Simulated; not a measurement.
This script drives the Python package of the program (0.2.0).

Script `run_ip.py`:
```python
import dft as az
from rdkit import Chem
from rdkit.Chem import AllChem


def energy(molecule, charge=0, unpaired=0):
    calc = molecule.calculation().basis(gaussian='def2-SVPD').functional('HF').accuracy('high')
    if charge:
        calc = calc.charge(charge)
    if unpaired:
        calc = calc.spin('collinear', total=unpaired)
    report = calc.run(threads=1, backend='cpu').report
    if report['published_state_doubts']:
        print('  doubts:', report['published_state_doubts'])
    return report['free_energy_ev']

rd = Chem.AddHs(Chem.MolFromSmiles('CC(Cl)=CF'))
AllChem.EmbedMolecule(rd, randomSeed=592)
AllChem.UFFOptimizeMolecule(rd)
molecule = az.Crystal.molecule()
for atom, xyz in zip(rd.GetAtoms(), rd.GetConformer().GetPositions()):
    molecule = molecule.atom(atom.GetSymbol(), xyz.round(5).tolist())

parent = energy(molecule, 0, 0)
cation = energy(molecule, 1, 1)
print(f'E(N)   = {parent:.5f} eV')
print(f'E(N-1) = {cation:.5f} eV  (1 unpaired)')
print(f'vertical ionisation energy {cation - parent:.3f} eV')
anion = energy(molecule, -1, 1)
print(f'E(N+1) = {anion:.5f} eV  (1 unpaired)')
print(f'vertical electron affinity {parent - anion:.3f} eV' + ('' if anion < parent else ' (unbound in this basis)'))
print(f'fundamental gap IP - EA = {cation + anion - 2 * parent:.3f} eV')
```

It is started by `python run_ip.py`. How long does it take on 1 thread of Arm Neoverse V1 (shared host), and how much memory does it need?

It took about 2.2 min, with a peak of 0.79 GiB, for 3 runs of the engine.

```console
$ python run_ip.py
E(N)   = -18355.07732 eV
E(N-1) = -18346.36665 eV  (1 unpaired)
vertical ionisation energy 8.711 eV
E(N+1) = -18352.60925 eV  (1 unpaired)
vertical electron affinity -2.468 eV (unbound in this basis)
fundamental gap IP - EA = 11.179 eV
```

At this unrelaxed geometry removing an electron costs 8.71 eV and an added one is unbound in this basis (by 2.47 eV).

Notes:
- These settings explore the input space; basis and method may be short of convergence.
- The geometry is a force-field or estimated start, not a minimum of this method, and the basis set is short of its limit. All parts are taken at fixed geometry, without zero-point energy. At an unrelaxed start these energies can be a whole eV from those at the minimum, and a small affinity can change sign.
- Hartree-Fock leaves correlation out, so bond, atomisation and ionisation energies come out well too low.
- A negative electron affinity means that the anion is unbound here; its size hangs on the basis and tends to about zero as the basis grows, and so does its part in any gap built on it.

(Lines on the test bed's own set-up are left out of the output.)
